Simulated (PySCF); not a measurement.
# Li2⁺ with other numerical set-ups, part 2 of 4

PySCF 2.14.0; each run moves one setting of the base script, with the edits that it forces.

**4. Cartesian functions on**

Variant 2 changes Cartesian functions: off → on.

The input, input.py:

```python
from pyscf import gto, scf, mcscf

mol = gto.M(
    atom='Li 0 0 0; Li 0 0 2.67',
    basis='crenbl',
    ecp={'Li': 'crenbl'},
    charge=1,
    spin=1,
    symmetry=True,
    cart=True,
    verbose=4,
)
mf = scf.ROHF(mol)
mf = mf.density_fit(auxbasis='def2-universal-jkfit')
mf = mf.newton()
mf.kernel()
mc = mcscf.CASSCF(mf, 2, 1)
mc.kernel()
mc.analyze()
mf.dip_moment()
print('orbital energies (hartree):', mf.mo_energy[..., max(0, mol.nelec[1]-3):mol.nelec[0]+3].round(4))
```

Command:

```sh
$ OMP_NUM_THREADS=1 python input.py
```

Log:

```text
WARN: This version does not support symmetry Dooh for cartesian GTO basis. Its subgroup D2h is used
[... 10 set-up lines left out, the same as in an earlier log ...]
[INPUT] Cartesian GTO integrals (6d 10f)
[... 5 set-up lines left out, the same as in an earlier log ...]
point group symmetry = Dooh, use subgroup D2h
[... 4 set-up lines left out, the same as in an earlier log ...]
num. orbitals of irrep Ag = 8
num. orbitals of irrep B2g = 4
num. orbitals of irrep B3g = 4
num. orbitals of irrep B1u = 8
num. orbitals of irrep B2u = 4
num. orbitals of irrep B3u = 4
[... 6 set-up lines left out, the same as in an earlier log ...]
    1 free electrons in irreps Ag B2g B3g B1u B2u B3u
[... 34 set-up lines left out, the same as in an earlier log ...]
auxbasis = def2-universal-jkfit
Initial guess E= -0.211659753450815  |g|= 0.0634702
macro= 0  E= -0.237204801574695  delta_E= -0.025545  |g|= 0.0658621  2 KF 10 JK
macro= 1  E= -0.237320364641593  delta_E= -0.000115563  |g|= 1.58049e-05  2 KF 6 JK
macro= 2  E= -0.237320364641593  delta_E= -3.33067e-16  |g|= 6.25038e-07  1 KF 2 JK
Canonicalize SCF orbitals
macro X = 3  E=-0.237320364641593  |g|= 6.25038e-07  total 6 KF 22 JK
converged SCF energy = -0.237320364641593

******** <class 'pyscf.mcscf.df.DFSymAdaptedCASSCF'> ********
CAS (1e+0e, 2o), ncore = 0, nvir = 30
max_cycle_macro = 50
max_cycle_micro = 4
conv_tol = 1e-07
conv_tol_grad = None
orbital rotation max_stepsize = 0.02
orbital rotation threshold for CI restart = 0.01
augmented hessian ah_max_cycle = 30
augmented hessian ah_conv_tol = 1e-12
augmented hessian ah_linear dependence = 1e-14
augmented hessian ah_level shift = 1e-08
augmented hessian ah_start_tol = 2.5
augmented hessian ah_start_cycle = 3
augmented hessian ah_grad_trust_region = 3
kf_trust_region = 3
kf_interval = 4
ci_response_space = 4
ci_grad_trust_region = 3
with_dep4 0
natorb = False
canonicalization = True
sorting_mo_energy = False
ao2mo_level = 2
internal_rotation = False
******** <class 'pyscf.fci.direct_spin1_symm.FCISolver'> ********
max. cycles = 50
conv_tol = 1e-08
davidson only = False
linear dependence = 1e-12
level shift = 0.001
max iter space = 12
nroots = 1
pspace_size = 400
spin = None
CI wfn symmetry = None
DFCASCI/DFCASSCF: density fitting for JK matrix and 2e integral transformation
Symmetries of active orbitals: Ag B1u
Active space CI wfn symmetry = Ag
CASCI E = -0.237320364641593  S^2 = 0.7500000
Set conv_tol_grad to 0.000316228
macro iter   1 (  1 JK    1 micro), CASSCF E = -0.237320364641593  dE = -5.55111512e-17  S^2 = 0.7500000
               |grad[o]|=6.2e-07  |grad[c]|=5.55e-17  |ddm|=    0  |maxRot[o]|=    0
1-step CASSCF converged in   1 macro (  1 JK   1 micro) steps
CASSCF canonicalization
Density matrix diagonal elements [1. 0.]
CASSCF energy = -0.237320364641593
CASCI E = -0.237320364641593  E(CI) = -0.435514076596649  S^2 = 0.7500000
Natural occ [1. 0.]
Natural orbital (expansion on meta-Lowdin AOs) in CAS space
               #1        #2
0 Li 2s         -0.61717  -0.66943
0 Li 3s          0.10205  -0.03804
0 Li 4s          0.08154  -0.07614
0 Li 5s          0.07675   0.03613
0 Li 2px        -0.00000   0.00000
0 Li 2py        -0.00000  -0.00000
0 Li 2pz         0.24583  -0.18929
0 Li 3px        -0.00000  -0.00000
0 Li 3py         0.00000   0.00000
0 Li 3pz         0.15251   0.04886
0 Li 4px        -0.00000  -0.00000
0 Li 4py         0.00000  -0.00000
0 Li 4pz         0.10632   0.04917
0 Li 5px        -0.00000   0.00000
0 Li 5py        -0.00000  -0.00000
0 Li 5pz        -0.03385  -0.05176
1 Li 2s         -0.61717   0.66943
1 Li 3s          0.10205   0.03804
1 Li 4s          0.08154   0.07614
1 Li 5s          0.07675  -0.03613
1 Li 2px         0.00000  -0.00000
1 Li 2py         0.00000   0.00000
1 Li 2pz        -0.24583  -0.18929
1 Li 3px        -0.00000   0.00000
1 Li 3py        -0.00000  -0.00000
1 Li 3pz        -0.15251   0.04886
1 Li 4px        -0.00000   0.00000
1 Li 4py        -0.00000   0.00000
1 Li 4pz        -0.10632   0.04917
1 Li 5px         0.00000  -0.00000
1 Li 5py         0.00000   0.00000
1 Li 5pz         0.03385  -0.05176
<mo_coeff-mcscf|mo_coeff-hf>  1      1        1.00000000
<mo_coeff-mcscf|mo_coeff-hf>  2      2        1.00000000
<mo_coeff-mcscf|mo_coeff-hf>  3      3        1.00000000
<mo_coeff-mcscf|mo_coeff-hf>  4      4        1.00000000
<mo_coeff-mcscf|mo_coeff-hf>  5      5        1.00000000
<mo_coeff-mcscf|mo_coeff-hf>  6      6        1.00000000
<mo_coeff-mcscf|mo_coeff-hf>  7      7        1.00000000
<mo_coeff-mcscf|mo_coeff-hf>  8      8        1.00000000
<mo_coeff-mcscf|mo_coeff-hf>  9      9        1.00000000
<mo_coeff-mcscf|mo_coeff-hf>  10     10       1.00000000
<mo_coeff-mcscf|mo_coeff-hf>  11     11       1.00000000
<mo_coeff-mcscf|mo_coeff-hf>  12     12       1.00000000
<mo_coeff-mcscf|mo_coeff-hf>  13     13       1.00000000
<mo_coeff-mcscf|mo_coeff-hf>  14     14       1.00000000
<mo_coeff-mcscf|mo_coeff-hf>  15     15       1.00000000
<mo_coeff-mcscf|mo_coeff-hf>  16     16       1.00000000
<mo_coeff-mcscf|mo_coeff-hf>  17     17       1.00000000
<mo_coeff-mcscf|mo_coeff-hf>  18     18       1.00000000
<mo_coeff-mcscf|mo_coeff-hf>  19     19       1.00000000
<mo_coeff-mcscf|mo_coeff-hf>  20     20       1.00000000
<mo_coeff-mcscf|mo_coeff-hf>  21     21       1.00000000
<mo_coeff-mcscf|mo_coeff-hf>  22     22       1.00000000
<mo_coeff-mcscf|mo_coeff-hf>  23     23       1.00000000
<mo_coeff-mcscf|mo_coeff-hf>  24     24       1.00000000
<mo_coeff-mcscf|mo_coeff-hf>  25     25       1.00000000
<mo_coeff-mcscf|mo_coeff-hf>  26     26       1.00000000
<mo_coeff-mcscf|mo_coeff-hf>  27     27       1.00000000
<mo_coeff-mcscf|mo_coeff-hf>  28     28       1.00000000
<mo_coeff-mcscf|mo_coeff-hf>  29     29       1.00000000
<mo_coeff-mcscf|mo_coeff-hf>  30     30       1.00000000
<mo_coeff-mcscf|mo_coeff-hf>  31     31       1.00000000
<mo_coeff-mcscf|mo_coeff-hf>  32     32       1.00000000
** Largest CI components **
  [alpha occ-orbitals] [beta occ-orbitals]            CI coefficient
  [0]                  []                              1.000000000000
 ** Mulliken pop on meta-lowdin orthogonal AOs  **
 ** Mulliken pop  **
pop of  0 Li 2s           0.38090
pop of  0 Li 3s           0.01042
pop of  0 Li 4s           0.00665
pop of  0 Li 5s           0.00589
pop of  0 Li 2px          0.00000
pop of  0 Li 2py          0.00000
pop of  0 Li 2pz          0.06043
pop of  0 Li 3px          0.00000
pop of  0 Li 3py          0.00000
pop of  0 Li 3pz          0.02326
pop of  0 Li 4px          0.00000
pop of  0 Li 4py          0.00000
pop of  0 Li 4pz          0.01130
pop of  0 Li 5px          0.00000
pop of  0 Li 5py          0.00000
pop of  0 Li 5pz          0.00115
pop of  1 Li 2s           0.38090
pop of  1 Li 3s           0.01042
pop of  1 Li 4s           0.00665
pop of  1 Li 5s           0.00589
pop of  1 Li 2px          0.00000
pop of  1 Li 2py          0.00000
pop of  1 Li 2pz          0.06043
pop of  1 Li 3px          0.00000
pop of  1 Li 3py          0.00000
pop of  1 Li 3pz          0.02326
pop of  1 Li 4px          0.00000
pop of  1 Li 4py          0.00000
pop of  1 Li 4pz          0.01130
pop of  1 Li 5px          0.00000
pop of  1 Li 5py          0.00000
pop of  1 Li 5pz          0.00115
 ** Mulliken atomic charges  **
charge of    0Li =      0.50000
charge of    1Li =      0.50000
Mulliken spin population analysis on meta-Lowdin AOs:
 ** Mulliken pop on meta-lowdin orthogonal AOs  **
 ** Mulliken pop  **
pop of  0 Li 2s           0.38090
pop of  0 Li 3s           0.01042
pop of  0 Li 4s           0.00665
pop of  0 Li 5s           0.00589
pop of  0 Li 2px          0.00000
pop of  0 Li 2py          0.00000
pop of  0 Li 2pz          0.06043
pop of  0 Li 3px          0.00000
pop of  0 Li 3py          0.00000
pop of  0 Li 3pz          0.02326
pop of  0 Li 4px          0.00000
pop of  0 Li 4py          0.00000
pop of  0 Li 4pz          0.01130
pop of  0 Li 5px          0.00000
pop of  0 Li 5py          0.00000
pop of  0 Li 5pz          0.00115
pop of  1 Li 2s           0.38090
pop of  1 Li 3s           0.01042
pop of  1 Li 4s           0.00665
pop of  1 Li 5s           0.00589
pop of  1 Li 2px          0.00000
pop of  1 Li 2py          0.00000
pop of  1 Li 2pz          0.06043
pop of  1 Li 3px          0.00000
pop of  1 Li 3py          0.00000
pop of  1 Li 3pz          0.02326
pop of  1 Li 4px          0.00000
pop of  1 Li 4py          0.00000
pop of  1 Li 4pz          0.01130
pop of  1 Li 5px          0.00000
pop of  1 Li 5py          0.00000
pop of  1 Li 5pz          0.00115
 ** Mulliken atomic charges  **
charge of    0Li =      0.50000
charge of    1Li =      0.50000
spop of 0 Li 2s         0.38090
spop of 0 Li 3s         0.01042
spop of 0 Li 4s         0.00665
spop of 0 Li 5s         0.00589
spop of 0 Li 2px        0.00000
spop of 0 Li 2py        0.00000
spop of 0 Li 2pz        0.06043
spop of 0 Li 3px        0.00000
spop of 0 Li 3py        0.00000
spop of 0 Li 3pz        0.02326
spop of 0 Li 4px        0.00000
spop of 0 Li 4py        0.00000
spop of 0 Li 4pz        0.01130
spop of 0 Li 5px        0.00000
spop of 0 Li 5py        0.00000
spop of 0 Li 5pz        0.00115
spop of 1 Li 2s         0.38090
spop of 1 Li 3s         0.01042
spop of 1 Li 4s         0.00665
spop of 1 Li 5s         0.00589
spop of 1 Li 2px        0.00000
spop of 1 Li 2py        0.00000
spop of 1 Li 2pz        0.06043
spop of 1 Li 3px        0.00000
spop of 1 Li 3py        0.00000
spop of 1 Li 3pz        0.02326
spop of 1 Li 4px        0.00000
spop of 1 Li 4py        0.00000
spop of 1 Li 4pz        0.01130
spop of 1 Li 5px        0.00000
spop of 1 Li 5py        0.00000
spop of 1 Li 5pz        0.00115
Mulliken atomic spins:
spin of  0Li =      0.50000
spin of  1Li =      0.50000

WARN: System has nonzero charge 1; the dipole moment is origin-dependent.
Location of origin: [0. 0. 0.]

Dipole moment(X, Y, Z, Debye):  0.00000,  0.00000,  6.41228
orbital energies (hartree): [-0.2764 -0.127  -0.113  -0.113 ]
```

Wall time 0.92 s (1 thread of Intel Xeon Platinum 8375C at 2.90GHz, shared host).

Result: E(SCF) = -0.237320 Eh (no change), 3 macro-iterations, E(CAS) − E(SCF) = 0.00000 Eh.

Natural occupations of the active orbitals: 1.00, 0.00. All lie within 0.1 of a whole number.

(Part 2 of 4 ends here.)
